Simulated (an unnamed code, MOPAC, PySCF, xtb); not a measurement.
Pair of molecules: C2H4 (SMILES C=C) (first 6 atoms) with CH2O (SMILES C=O); geometry from B3LYP-D3(BJ)/def2-TZVP, rigid monomers moved along the line of their centres of mass till C2···C7 is 4.55 Å.
(charge 0, multiplicity 1):
```
atom    x (Å)    y (Å)    z (Å)
----  -------  -------  -------
C     -0.6414  -0.4697   0.3149
C      0.2091   0.5451   0.2464
H     -0.3536  -1.4234   0.7403
H     -1.6558  -0.3890  -0.0569
H     -0.0744   1.4980  -0.1843
H      1.2247   0.4600   0.6134
C      0.0702   0.1105   4.7750
O      0.9625  -0.6037   5.1397
H      0.2272   1.1819   4.5477
H     -0.9655  -0.2574   4.6472
```

Interaction energies are E(AB) − E(A) − E(B) at the monomers' geometry in the complex; basis-set methods are counterpoise corrected. Rows marked so take none.

Cores are frozen in the correlated methods. Rows in 3-21G, 6-31G* carry no dispersion term and start afresh at each structure (6-31G* with six Cartesian d functions). MP2/6-31G* freezes PySCF's default core. The state that PM3, PM6 reach isn't checked.

Programs: unnamed code (Gaussian basis) for Hartree–Fock, density functionals and correlated methods; MOPAC for PM3, PM6 (differences of heats of formation); PySCF for 3-21G rows, 6-31G* rows, the dispersion terms; xtb for the GFN methods.

```json
[
 {"level": "PM3", "interaction energy (kcal/mol)": "-0.08"},
 {"level": "PM6", "interaction energy (kcal/mol)": "-0.27"},
 {"level": "GFN1-xTB", "interaction energy (kcal/mol)": "-0.34"},
 {"level": "B3LYP/3-21G (no counterpoise)", "interaction energy (kcal/mol)": "-0.30"},
 {"level": "PBE0-D4/def2-TZVPPD", "interaction energy (kcal/mol)": "?"},
 {"level": "wB97X-V/def2-TZVPPD", "interaction energy (kcal/mol)": "-0.71"},
 {"level": "MP2/6-31G* (no counterpoise)", "interaction energy (kcal/mol)": "?"},
 {"level": "MP2/aug-cc-pVDZ", "interaction energy (kcal/mol)": "-0.67"},
 {"level": "MP2/aug-cc-pVTZ", "interaction energy (kcal/mol)": "-0.69"}
]
```

### Question
Complete the blanks.

### Answer

- PBE0-D4/def2-TZVPPD, interaction energy (kcal/mol): -0.77
- MP2/6-31G* (no counterpoise), interaction energy (kcal/mol): -0.55

The unnamed code is an electronic-structure program.
